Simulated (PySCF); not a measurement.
Gas-phase reaction: 2 B(CH₃)₃ + C₆H₆ = 2 B + 3 C₄H₈ (1-butene)

Energies from PySCF, thermal terms from the rigid-rotor harmonic-oscillator model, ideal gas at 1 bar. S°(298 K) at PBE0/def2-TZVP differs from the NASA 1993 table for C₄H₈ (1-butene) (-15 J/mol/K); whether the harmonic model or the table's entry is off was not settled. † marks an energy on the PBE0/def2-TZVP geometry and frequencies; other levels use their own. 6-31G* has spherical d functions here. Open shells (unrestricted): B (multiplicity 2, electronic degeneracy 6); the rest are closed-shell singlets. Spin-orbit splitting is ignored; it lowers the true energy and changes the entropy of B. B3LYP is the form with VWN-RPA correlation. Methyl groups turn as free rotors in B(CH₃)₃. The harmonic model lacks anharmonicity and excited electronic states, which grow with temperature; levels with a mode under 35 cm⁻¹ are left out. Internal rotation in C₄H₈ (1-butene) is treated as a harmonic vibration of one conformer, which makes the entropy rough.

| level | ΔE electronic, kJ | ΔH°(298 K), kJ | ΔS°(298 K), J/K | ΔG°(1400 K), kJ |
|---|---|---|---|---|
| B3LYP/def2-TZVP† | 1301 | 1312 | 282 | 901 |
| BLYP/def2-TZVP† | 1284 | 1296 | 282 | 885 |
| HF/6-31G* | 1124 | 1139 | 284 | 723 |
| M06-2X/def2-TZVP† | 1313 | 1325 | 282 | 913 |
| PBE/def2-SVP | 1380 | 1390 | 282 | 977 |
| PBE0/def2-SVP† | 1378 | 1390 | 282 | 978 |
| r2SCAN/def2-TZVP† | 1361 | 1373 | 282 | 961 |
| ωB97M-V/def2-TZVP† | 1319 | 1330 | 282 | 919 |
ΔH° is lowest at HF/6-31G* and highest at PBE/def2-SVP. No reference value is set beside these.
